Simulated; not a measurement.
Input:

```yaml
crystal:
  periodic: [false, false, false]
  atoms:
    - { symbol: Al, position_ang: [0.0, 0.0, 0.0] }
    - { symbol: F, position_ang: [0.0, 0.0, 2.04] }
    - { symbol: H, position_ang: [1.351, 0.0, -0.78] }
    - { symbol: H, position_ang: [-1.351, 0.0, -0.78] }
    - { symbol: O, position_ang: [0.0869, -1.972, 0.6559] }
    - { symbol: H, position_ang: [-0.4595, -2.5566, 0.0397] }
    - { symbol: H, position_ang: [0.0526, -1.1932, 1.752] }
basis:
  gaussian: { orbitals: "6-31G*" }
hamiltonian:
  xc: pbe
relax:
  f_tol: 0.15
  max_steps: 25
  restrain:
    - { distance: [0, 4], at: 2.98, k: 30.0 }
    - { distance: [6, 1], at: 2.12, k: 30.0 }
    - { distance: [0, 1], at: 1.69, k: 30.0 }
    - { distance: [6, 4], at: 1.01, k: 30.0 }
```

Launched with:

```bash
$ dft run input.yaml --threads 1 --pin off --max-ram 2048MiB --backend cpu --events-out ev --progress --plain --runs-dir out
```

Hardware: 1 thread of Arm Neoverse V2, with other jobs on the host.

**Question.** Roughly how long does this run take, and how much memory?

**Answer.** 15 s, with a peak of 0.12 GiB, for 10 ionic steps.
